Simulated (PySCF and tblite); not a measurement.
C5H10O, numbered as in [CH2:1]=[CH:2][O:3][CH:4]([CH3:5])[CH3:6].

Geometries GFN2-xTB; weights from PBE0-D3(BJ)/pcSseg-1 (IEF-PCM, chloroform) energies and GFN2-xTB thermal corrections, with symmetry numbers and mirror pairs. Conformers within 3 kcal/mol (GFN2-xTB free energy) were kept, 6 at most. GIAO shieldings: PBE0/pcSseg-1 (IEF-PCM, chloroform). Shifts are against TMS (¹H), TMS (¹³C) at the same level. Run with PySCF (density fitting) and tblite.

Torsions listed: C1–C2–O3–C4, C2–O3–C4–C5. Of a mirror pair one member is shown.

```tsv
conformer	shape	weight %	dipole D
1	0°, -80°	55.9	1.30
2	-170°, -160°	42.9	2.28
3	179°, 63°	1.3	2.48
```

(1) How do the computed shifts compare with measured ones?

## Answers

(1) 
```
nucleus  signal  leading conformer  average  measured                                          medium
     ¹H      H4               4.29     4.17      4.06  not stated per compound (mostly CDCl3 or CCl4)
     ¹H   H5/H6               1.30     1.27      1.23  not stated per compound (mostly CDCl3 or CCl4)
```

Measured values: Pretsch, Buehlmann, Badertscher, Structure Determination of Organic Compounds, 4th ed. (2009). Mean difference for ¹H: 0.08 ppm, scatter 0.04 ppm. The computed shifts are unscaled and lack vibrational corrections.

Cost: the calculation behind this (16 atoms in its input) took 2.4 min of wall time on one thread of Arm Neoverse V1. The host was shared with other jobs.
